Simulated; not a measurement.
Species: OCl, charge 0, doublet. OCl (SMILES [O]Cl, doublet).
B3LYP-D3(BJ)/def2-TZVP minimum from the program:
```xyz
2

Cl     0.0000     0.0000    -0.5055
O      0.0000     0.0000     1.0742
```
Charge 0, spin multiplicity 2.

Property: atomisation energy (electronic, to ground-state atoms), in kJ/mol. Radicals and triplets start from unrestricted determinants; spin-orbit coupling is neglected. CBS(X,Y): correlation extrapolated as X^-3, Hartree-Fock from the larger set (Q,5: extrapolated as (X+1)exp(-9√X)). A bracket is a step between two methods taken in the basis named. The functionals are non-relativistic, so their misses hold any scalar relativity. Double hybrids freeze cores in their MP2 part. '+ core + X2C': CCSD(T) terms for core correlation (cc-pwCVTZ, 1s frozen past Ne) and scalar relativity (cc-pVTZ-DK).

CCSD(T)/CBS(cc-pV(Q+d)Z,cc-pV(5+d)Z) + [CCSDT(Q) - CCSD(T)]/cc-pV(Q+d)Z + [CCSDTQ - CCSDT(Q)]/cc-pV(D+d)Z + core + X2C gives 273.9 kJ/mol.

Q: What does PBE/def2-TZVPD give here, and how do the other levels compare?

A: PBE gives 339.1 kJ/mol, 65.2 kJ/mol above it. Differences of the others: r2SCAN/def2-TZVPD 20.4; B3LYP/def2-TZVPD 1.8; PBE0/def2-TZVPD 6.2; wB97M-V/def2-TZVPD 4.1; B2PLYP/def2-TZVPD -9.8; CCSD(T)/CBS(cc-pV(Q+d)Z,cc-pV(5+d)Z) + core + X2C -3.1 kJ/mol. Nearer than PBE: r2SCAN/def2-TZVPD, B3LYP/def2-TZVPD, PBE0/def2-TZVPD, wB97M-V/def2-TZVPD, B2PLYP/def2-TZVPD, CCSD(T)/CBS(cc-pV(Q+d)Z,cc-pV(5+d)Z) + core + X2C.
